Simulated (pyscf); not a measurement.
HO–Sn:–OH [singlet] + H₂O → HO–SnH(OH)–OH, an insertion (singlet surface; H–O broken, O–Sn, H–Sn formed). PySCF, gas phase, ωB97X-D3(BJ)/def2-SVP geometries. Correlated levels are frozen-core, on RHF or UHF. ΔMP2 is the change of the MP2 total energy from the triple- to the quadruple-zeta basis. Energies in kJ/mol from the separated reactants.

Small-basis levels: PySCF, no dispersion term, spherical d functions. 

### Question
In single points MP2/6-31G*+LANL2DZ puts the saddle at 185.1 kJ/mol and the reaction energy at -48.5 kJ/mol. Should these be trusted to within a few kcal/mol? Compare with CCSD(T)/def2-TZVPP + ΔMP2(QZVPP).

### Answer
CCSD(T)/def2-TZVPP + ΔMP2(QZVPP) gives ΔE‡ = 200.9 kJ/mol and ΔE = +12.2 kJ/mol. MP2/6-31G*+LANL2DZ lies 15.8 kJ/mol under it in the barrier and 60.7 kJ/mol under it in the reaction energy, so on this step it does not hold to within 12.6 kJ/mol. CCSD(T)/def2-TZVPP + ΔMP2(QZVPP) has limits of its own. On the reactant side the descent ends in an adduct with a O–Sn contact, 55.9 kJ/mol under the separated species and 254.1 kJ/mol under the saddle at ωB97X-D3(BJ)/def2-TZVP. What is counted as formed (O–Sn) is already present as a longer contact in the reactant adduct; forming that adduct is a step of its own. One saddle was located; it need not be the lowest between these sides. The CCSD(T) − MP2 part came from the unnamed code, without density fitting, on the same reference. The frozen core leaves the outer d or s,p core shells of the metals and heavy elements correlated in the MP2 and CC values, and def2-TZVPP describes them poorly, which can shift differences by a few kcal/mol. Elements past Kr carry the def2 core potentials, without spin-orbit coupling.
